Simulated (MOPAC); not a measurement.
**CH3BF (SMILES C[B]F): PM6-D3H4**

Aim: the vertical ionisation energy of CH3BF at PM6-D3H4, from 2 runs. 

Program for the calculation: MOPAC 23.2.5.

9 further runs of the same task are left out: 9 set aside as unsound or not needed.

**1. The structure to begin with**

The species is CH3BF (6 atoms), meant as a doublet with charge 0. As SMILES, `C[B]F`. The shape was relaxed beforehand at PM6-D3H4.

Bond lengths: C1–B2 1.562 Å, B2–F3 1.308 Å, C1–H4 1.108 Å, C1–H5 1.105 Å, C1–H6 1.108 Å. Angles: C1–B2–F3 128.1°, B2–C1–H4 106.7°, B2–C1–H5 111.4°, B2–C1–H6 106.8°, H4–C1–H5 110.9°, H4–C1–H6 109.8°, H5–C1–H6 110.9°.

**2. Vibrational wavenumbers at PM6-D3H4**

calc.mop

```
PM6-D3H4 DOUBLET THERMO(200,600,200) FORCE AUX(PRECISION=6) THREADS=1

C[B]F
C -0.320704 1 0.338999 1 -0.190715 1
B 0.302335 1 -1.032132 1 0.224313 1
F 1.481359 1 -1.259331 1 0.743130 1
H -1.238077 1 0.469405 1 0.417000 1
H 0.386561 1 1.171274 1 -0.021895 1
H -0.588831 1 0.258419 1 -1.262664 1
```

Launch:

```sh
$ mopac calc.mop
```

calc.out:

```text
MOPAC v23.2.5
PM6-D3H4 CALCULATION RESULTS
[...]
           Empirical Formula: C H3 B F  =     6 atoms
      MOLECULAR POINT GROUP   :   Cs
[...]
 DIPOLE           X         Y         Z       TOTAL
 POINT-CHG.    -0.997    -1.462     0.005     1.770
 HYBRID        -0.282     0.766     0.001     0.816
 SUM           -1.279    -0.697     0.006     1.456
          GRADIENT NORM =   0.01813
[...]
          ZERO POINT ENERGY      23.686 KCAL/MOL
[...]
 FREQUENCY           194.64         C 1 -- H 6         +37.3% (256.7%)      1.1%
[...]
 FREQUENCY           359.59         C 1 -- B 2         +25.4% (131.1%)      0.3%
[...]
 FREQUENCY          1381.25         B 2 -- F 3         +43.0% ( 82.4%)     95.9%
[...]
 FREQUENCY          2661.86         C 1 -- H 6         +49.2% ( 72.8%)     97.2%
[...]
 FREQUENCY          2675.16         C 1 -- H 5         +63.8% ( 82.8%)     99.3%
[...]
 FREQUENCY          2835.37         C 1 -- H 5         +35.2% ( 55.7%)     98.5%
[...]
   TEMP. (K)   PARTITION FUNCTION   H.O.F.    ENTHALPY  HEAT CAPACITY ENTROPY
                                   KCAL/MOL   CAL/MOLE    CAL/K/MOL  CAL/K/MOL
 298.00  VIB.     0.2139D+01                   745.9753     5.8080     4.0146
         ROT.     0.1214D+05                   888.2803     2.9808    21.6686
         INT.     0.2597D+05                  1634.2556     8.7889    25.6831
         TRA.     0.2903D+27                  1480.4672     4.9680    37.3251
         TOT.                      -47.433    3114.7228    13.7569    63.0083
 200.00  VIB.     0.1451D+01                   289.6305     3.5420     2.1876
         ROT.     0.6673D+04                   596.1613     2.9808    20.4799
[...]
           FORCE CONSTANT IN CARTESIAN COORDINATES (Millidynes/A)
    ATOM   CHEMICAL       X               Y               Z
   NUMBER   SYMBOL  FORCE CONSTANT  FORCE CONSTANT  FORCE CONSTANT
      1       C        6.218982        5.985607        5.501290
      2       B        6.799534        4.808018        0.234879
      3       F        2.899788        4.067919        0.003302
      4       H        0.811114        1.501323        2.987181
      5       H        1.007148        3.700502        0.611149
      6       H        0.810365        1.504839        2.984413
[...]
 * JOB ENDED NORMALLY *
[...]
```

Wall time 0.1 s (1 thread of Arm Neoverse N1, shared host).

**3. The singlet cation: the energy at PM6-D3H4**

mol.mop

```
PM6-D3H4 1SCF DISP CHARGE=1 AUX(PRECISION=6) T=10M THREADS=1
energy of CH3BF

C -0.320704 1 0.338999 1 -0.190715 1
B 0.302335 1 -1.032132 1 0.224313 1
F 1.481359 1 -1.259331 1 0.743130 1
H -1.238077 1 0.469405 1 0.417000 1
H 0.386561 1 1.171274 1 -0.021895 1
H -0.588831 1 0.258419 1 -1.262664 1
```

Launch:

```sh
$ mopac mol.mop
```

mol.out:

```text
MOPAC v23.2.5
PM6-D3H4 CALCULATION RESULTS
[...]
           Empirical Formula: C H3 B F  =     6 atoms
      MOLECULAR POINT GROUP   :   Cs
[...]
     SCF FIELD WAS ACHIEVED
[...]
                              SUM =        132.10344 KCAL/MOL = FINAL HEAT OF FORMATION
          TOTAL ENERGY            =       -681.99487 EV
          ELECTRONIC ENERGY       =      -1364.46881 EV
          CORE-CORE REPULSION     =        682.47394 EV
          COSMO AREA              =         82.93 SQUARE ANGSTROMS
          COSMO VOLUME            =         65.01 CUBIC ANGSTROMS
          IONIZATION POTENTIAL    =         19.023421 EV
          HOMO LUMO ENERGIES (EV) =        -19.023 -7.647
          NO. OF FILLED LEVELS    =          8
          MOLECULAR WEIGHT        =         44.8431         POINT GROUP:  Cs
[...]
                             CARTESIAN COORDINATES
   1    C       -0.320704000     0.338999000    -0.190715000
   2    B        0.302335000    -1.032132000     0.224313000
   3    F        1.481359000    -1.259331000     0.743130000
   4    H       -1.238077000     0.469405000     0.417000000
   5    H        0.386561000     1.171274000    -0.021895000
   6    H       -0.588831000     0.258419000    -1.262664000
           Empirical Formula: C H3 B F  =     6 atoms
      MOLECULAR POINT GROUP   :   Cs
[...]
              NET ATOMIC CHARGES AND DIPOLE CONTRIBUTIONS
  ATOM NO.   TYPE          CHARGE      No. of ELECS.   s-Pop       p-Pop
    1          C          -0.650882        4.6509     1.12451     3.52637
    2          B           1.107159        1.8928     0.98660     0.90624
    3          F          -0.177638        7.1776     1.94878     5.22885
    4          H           0.232537        0.7675     0.76746
    5          H           0.256899        0.7431     0.74310
    6          H           0.231927        0.7681     0.76807
 DIPOLE           X         Y         Z       TOTAL
 POINT-CHG.    -3.012    -0.100    -1.246     3.261
 HYBRID        -0.137    -0.974     0.055     0.985
 SUM           -3.149    -1.074    -1.190     3.533
[...]
 * JOB ENDED NORMALLY *
[...]
```

Run time: 0.04 s. Hardware: 1 thread of Arm Neoverse N1, shared host.

**4. What came out**

At PM6-D3H4:

| quantity | value |
| --- | --- |
| run 2, PM6-D3H4: heat of formation | -47.4 kcal/mol |
| run 2, PM6-D3H4: lowest harmonic wavenumber | 195 cm⁻¹ |
| run 2, PM6-D3H4: highest harmonic wavenumber | 2835 cm⁻¹ |
| run 2, PM6-D3H4: zero-point energy | 99.1 kJ/mol |
| singlet cation: total energy | -25.06285 Eh |
| singlet cation: HOMO energy | -19.02 eV |
| singlet cation: LUMO energy | -7.65 eV |
| singlet cation: HOMO–LUMO gap | 11.38 eV |
| singlet cation: dispersion energy | -0.75 kJ/mol |
| singlet cation: heat of formation | 132.1 kcal/mol |
| vertical ionisation energy (to the singlet cation) | 7.785 eV |

The vertical ionisation energy comes to 7.79 eV (751 kJ/mol). Only the singlet of the ionised species was computed; a triplet could lie lower. All 12 modes (run 2, PM6-D3H4) are real, so the shape is a minimum at this level.
